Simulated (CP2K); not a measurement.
# C4H9Cl (1-chlorobutane) at PBE/TZV2P-MOLOPT-PBE-GTH (core potential)

What is the energy change on altering one bond length of C4H9Cl (1-chlorobutane) at PBE/TZV2P-MOLOPT-PBE-GTH (core potential)? 

The results are computed with CP2K 2026.2.

## (1) The system as given

C4H9Cl has 14 atoms, charge 0, and is taken as a singlet. SMILES: `CCCCCl`. Geometry: relaxed at PBE0-D4/def2-TZVP. This is one conformer, not always the lowest.

Bond lengths: C1–C2 1.518 Å, C2–C3 1.519 Å, C3–C4 1.510 Å, C4–Cl5 1.790 Å, C1–H6 1.094 Å, C1–H7 1.093 Å, C1–H8 1.092 Å, C2–H9 1.094 Å, C2–H10 1.096 Å, C3–H11 1.095 Å, C3–H12 1.098 Å, C4–H13 1.091 Å, C4–H14 1.089 Å. Some angles: C1–C2–C3 112.5°, C2–C3–C4 114.4°, C3–C4–Cl5 112.2°, C1–C2–H9 109.9°, C1–C2–H10 109.8°, C3–C2–H9 109.1°, C3–C2–H10 109.1°, C2–C1–H6 111.4°, C2–C1–H7 111.1°, C2–C1–H8 111.4°.

## (2) The energy at PBE/TZV2P-MOLOPT-PBE-GTH (core potential)

mol.inp

```
&GLOBAL
   PROJECT_NAME mol
   RUN_TYPE ENERGY
   PRINT_LEVEL MEDIUM
&END GLOBAL

&FORCE_EVAL
   METHOD QS
   &DFT
      BASIS_SET_FILE_NAME BASIS_MOLOPT_UZH
      POTENTIAL_FILE_NAME POTENTIAL_UZH
      &QS
         METHOD GPW
         EPS_DEFAULT 1.0E-10
      &END QS
      &MGRID
         CUTOFF 400
         REL_CUTOFF 50
         NGRIDS 4
      &END MGRID
      &POISSON
         PERIODIC NONE
         POISSON_SOLVER MULTIPOLE
      &END POISSON
      &SCF
         SCF_GUESS ATOMIC
         EPS_SCF 1.0E-06
         MAX_SCF 150
         ADDED_MOS 3
         &DIAGONALIZATION
            ALGORITHM STANDARD
         &END DIAGONALIZATION
         &MIXING
            METHOD BROYDEN_MIXING
            ALPHA 0.2
            NBUFFER 8
         &END MIXING
      &END SCF
      &XC
         &XC_FUNCTIONAL PBE
         &END XC_FUNCTIONAL
      &END XC
      &PRINT
         &MOMENTS
            PERIODIC F
            REFERENCE COM
            MAX_MOMENT 1
         &END MOMENTS
         &MO ON
            ENERGIES T
            OCCUPATION_NUMBERS T
            NDIGITS 6
            &EACH
               QS_SCF 0
            &END EACH
            ADD_LAST NUMERIC
         &END MO
         &HIRSHFELD OFF
         &END HIRSHFELD
      &END PRINT
   &END DFT
   &SUBSYS
      &CELL
         ABC 11.7 9.9 10.5
         PERIODIC NONE
      &END CELL
      &COORD
         UNIT bohr
         C     -2.8806985     1.4352470     1.8370028
         C     -1.1699294     0.7719531    -0.3688745
         C      1.0453965    -0.8758881     0.4159287
         C      2.7850784    -1.6091018    -1.7249420
         Cl     4.3902117     1.0610812    -3.0424591
         H     -3.6656907    -0.2621050     2.7176151
         H     -1.8449396     2.4704390     3.2949265
         H     -4.4612654     2.6174597     1.2349360
         H     -0.4503217     2.5002966    -1.2447626
         H     -2.2595455    -0.2101375    -1.8320895
         H      2.1457840     0.0691640     1.8918048
         H      0.3356154    -2.6380577     1.2494869
         H      1.7491305    -2.4823442    -3.2782969
         H      4.2566081    -2.9031862    -1.0958522
      &END COORD
      &TOPOLOGY
         &CENTER_COORDINATES
         &END CENTER_COORDINATES
      &END TOPOLOGY
      &KIND C
         BASIS_SET TZV2P-MOLOPT-PBE-GTH-q4
         POTENTIAL GTH-PBE-q4
      &END KIND
      &KIND Cl
         BASIS_SET TZV2P-MOLOPT-PBE-GTH-q7
         POTENTIAL GTH-PBE-q7
      &END KIND
      &KIND H
         BASIS_SET TZV2P-MOLOPT-PBE-GTH-q1
         POTENTIAL GTH-PBE-q1
      &END KIND
   &END SUBSYS
&END FORCE_EVAL
```

Command:

```console
$ OMP_NUM_THREADS=1 cp2k.psmp mol.inp > mol.out
```

Log:

```text
CP2K| version string:                                       CP2K version 2026.2
[...]
 GLOBAL| Method name                                                        CP2K
[...]
 GLOBAL| Run type                                                         ENERGY
[...]
 DFT| Spin restricted Kohn-Sham (RKS) calculation                            RKS
 DFT| Multiplicity                                                             1
[...]
 DFT| Charge                                                                   0
[...]
 FUNCTIONAL| PBE:
 QS| Method:                                                                 GPW
[...]
 QS| Density cutoff [a.u.]:                                                200.0
[...]
 QS| Relative density cutoff [a.u.]:                                        25.0
[...]
                             - Atoms:                                         14
[...]
                             - Spherical basis functions:                    271
[...]
 Number of electrons:                                                         32
[...]
     1 NoMix/Diag. 0.20E+00    1.2     0.80120040       -42.5375849799 -4.25E+01
[...]
    30 Broy./Diag. 0.20E+00    1.6     0.00000061       -43.1055007942 -5.01E-07
  *** SCF run converged in    30 steps ***
[...]
  Overlap energy of the core charge distribution:               0.00000267266681
  Self energy of the core charge distribution:                -99.68527113574619
  Core Hamiltonian energy:                                     29.07617520508847
  Hartree energy:                                              40.67951566442702
  Exchange-correlation energy:                                -13.17592320060939
  Total energy:                                               -43.10550079417328
[...]
                     Mulliken Population Analysis
 #  Atom  Element  Kind  Atomic population                           Net charge
       1     C        1          3.838286                              0.161714
       2     C        1          3.584321                              0.415679
       3     C        1          3.613848                              0.386152
       4     C        1          3.672397                              0.327603
       5     Cl       2          7.366722                             -0.366722
       6     H        3          1.091482                             -0.091482
       7     H        3          1.089312                             -0.089312
       8     H        3          1.069868                             -0.069868
       9     H        3          1.133929                             -0.133929
      10     H        3          1.162227                             -0.162227
      11     H        3          1.136553                             -0.136553
      12     H        3          1.157866                             -0.157866
[...]
  Dipole moment [Debye]
    X= -0.1160776E+01 Y= -0.1361115E+01 Z=  0.9211308E+00  Total=      2.0120924
 ENERGY| Total FORCE_EVAL ( QS ) energy [hartree]            -43.105500794173281
[...]
```

Run time: 47 s. Hardware: 1 thread of Arm Neoverse V2, shared host; peak memory 1.6 GiB.

## (3) The distorted shape at the same level

calc.inp

```
&GLOBAL
    PROJECT_NAME calc
    RUN_TYPE ENERGY
    PRINT_LEVEL MEDIUM
&END GLOBAL

&FORCE_EVAL
    METHOD QUICKSTEP
    &DFT
        BASIS_SET_FILE_NAME BASIS_MOLOPT_UZH
        POTENTIAL_FILE_NAME POTENTIAL_UZH
        CHARGE 0
        MULTIPLICITY 1
        &QS
            METHOD GPW
            EPS_DEFAULT 1.0E-10
        &END QS
        &MGRID
            CUTOFF 400
            REL_CUTOFF 50
            NGRIDS 4
        &END MGRID
        &POISSON
            PERIODIC NONE
            POISSON_SOLVER MULTIPOLE
        &END POISSON
        # self-consistent field
        &SCF
            SCF_GUESS ATOMIC
            EPS_SCF 1.0E-06
            MAX_SCF 100
            ADDED_MOS 10
            &DIAGONALIZATION
                ALGORITHM STANDARD
            &END DIAGONALIZATION
            &MIXING
                METHOD DIRECT_P_MIXING
                ALPHA 0.4
            &END MIXING
        &END SCF
        &XC
            &XC_FUNCTIONAL PBE
            &END XC_FUNCTIONAL
        &END XC
        &PRINT
            &MOMENTS
                PERIODIC F
                REFERENCE COM
                MAX_MOMENT 1
            &END MOMENTS
            &MO ON
                ENERGIES T
                OCCUPATION_NUMBERS T
                NDIGITS 6
                &EACH
                    QS_SCF 0
                &END EACH
                ADD_LAST NUMERIC
            &END MO
            &HIRSHFELD OFF
            &END HIRSHFELD
        &END PRINT
    &END DFT
    &SUBSYS
        &CELL
            ABC [angstrom] 11.7 9.9 10.5
            PERIODIC NONE
        &END CELL
        &COORD
            C      4.344400     5.785100     6.217700
            C      5.249700     5.434100     5.050400
            C      6.422000     4.562100     5.465700
            C      7.342600     4.174100     4.332800
            Cl     8.192000     5.587100     3.635600
            H      3.804375     4.617429     6.823506
            H      4.892500     6.332900     6.989200
            H      3.508000     6.410700     5.899100
            H      5.630500     6.348700     4.586900
            H      4.673100     4.914400     4.276100
            H      7.004300     5.062200     6.246700
            H      6.046400     3.629600     5.906800
            H      6.794400     3.712000     3.510800
            H      8.121300     3.489300     4.665700
        &END COORD
        &KIND C
            BASIS_SET TZV2P-MOLOPT-PBE-GTH-q4
            POTENTIAL GTH-PBE-q4
        &END KIND
        &KIND Cl
            BASIS_SET TZV2P-MOLOPT-PBE-GTH-q7
            POTENTIAL GTH-PBE-q7
        &END KIND
        &KIND H
            BASIS_SET TZV2P-MOLOPT-PBE-GTH-q1
            POTENTIAL GTH-PBE-q1
        &END KIND
    &END SUBSYS
&END FORCE_EVAL
```

Command:

```console
$ OMP_NUM_THREADS=1 cp2k.psmp calc.inp > calc.out
```

Log, shortened:

```text
CP2K| version string:                                       CP2K version 2026.2
[...]
 GLOBAL| Method name                                                        CP2K
[...]
 GLOBAL| Run type                                                         ENERGY
[...]
 DFT| Spin restricted Kohn-Sham (RKS) calculation                            RKS
 DFT| Multiplicity                                                             1
[...]
 DFT| Charge                                                                   0
[...]
 FUNCTIONAL| PBE:
 QS| Method:                                                                 GPW
[...]
 QS| Density cutoff [a.u.]:                                                200.0
[...]
 QS| Relative density cutoff [a.u.]:                                        25.0
[...]
                             - Atoms:                                         14
[...]
                             - Spherical basis functions:                    271
[...]
 Number of electrons:                                                         32
[...]
     1 P_Mix/Diag. 0.40E+00    1.2     0.79945700       -42.4924607939 -4.25E+01
[...]
    14 DIIS/Diag.  0.60E-06    1.3     0.00000077       -43.0717441846 -1.33E-12
  *** SCF run converged in    14 steps ***
[...]
  Overlap energy of the core charge distribution:               0.00000238268809
  Self energy of the core charge distribution:                -99.68527113574619
  Core Hamiltonian energy:                                     28.83845053422100
  Hartree energy:                                              40.86120398225690
  Exchange-correlation energy:                                -13.08612994800946
  Total energy:                                               -43.07174418458966
[...]
                     Mulliken Population Analysis
 #  Atom  Element  Kind  Atomic population                           Net charge
       1     C        1          3.849721                              0.150279
       2     C        1          3.635245                              0.364755
       3     C        1          3.613482                              0.386518
       4     C        1          3.675000                              0.325000
[...]
  Dipole moment [Debye]
    X= -0.9618713E+00 Y= -0.1127465E+01 Z=  0.7091419E+00  Total=      1.6429416
 ENERGY| Total FORCE_EVAL ( QS ) energy [hartree]            -43.071744184589662
[...]
```

Run time: 19 s. Hardware: 1 thread of Arm Neoverse V2, shared host; peak memory 0.91 GiB.

## (4) What came out

Level: PBE/TZV2P-MOLOPT-PBE-GTH (core potential).

| quantity | value |
| --- | --- |
| first shape: total energy | -43.10550 Eh |
| first shape: dipole moment | 2.01 D |
| first shape: HOMO energy | -6.79 eV |
| first shape: LUMO energy | -0.11 eV |
| first shape: HOMO–LUMO gap | 6.68 eV |
| distorted shape: total energy | -43.07174 Eh |
| distorted shape: dipole moment | 1.64 D |
| distorted shape: HOMO energy | -6.81 eV |
| distorted shape: LUMO energy | -0.14 eV |
| distorted shape: HOMO–LUMO gap | 6.68 eV |
| energy change with the C1–H6 bond stretched from 1.094 to 1.422 Å | 0.919 eV |

In words: With the C1–H6 bond stretched from 1.094 to 1.422 Å the energy rises by 0.92 eV (21.2 kcal/mol). The first shape isn't relaxed at this level, so the change isn't measured from a minimum.
